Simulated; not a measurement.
Frontier orbitals of C$_{4}$H$_{7}$N (`C=C=C(C)N`).

Total charge 0; spin multiplicity 1. The geometry is a stationary point of PBE0-D4/def2-TZVP. It is one conformer, not always the lowest. Basis def2-TZVPP.

```tsv
functional	HOMO (eV)	LUMO (eV)	gap (eV)
PBE	-4.74	-0.61	4.13
BLYP	-4.62	-0.49	4.13
r2SCAN	-4.92	-0.34	4.58
B97M-V	-5.00	-0.29	4.71
PBE0	-5.90	0.40	6.30
CAM-B3LYP	-7.22	1.47	8.69
ωB97X-V	-8.18	2.58	10.76
ωB97M-V	-8.09	2.29	10.38
HF	-8.57	3.50	12.07
```

From PBE to PBE0 the HOMO moves by −1.16 eV and the LUMO by +1.01 eV, and with ωB97M-V by −3.35 and +2.90 eV, so the gap grows from 4.12 to 10.38 eV with exact exchange. A positive LUMO is unbound and depends on the basis.

Wall time of a run on this molecule: PBE0-D4/def2-TZVP vibrational analysis, 93 s. It ran on 4 threads of Intel Xeon Platinum 8581C. Shared host; development build.
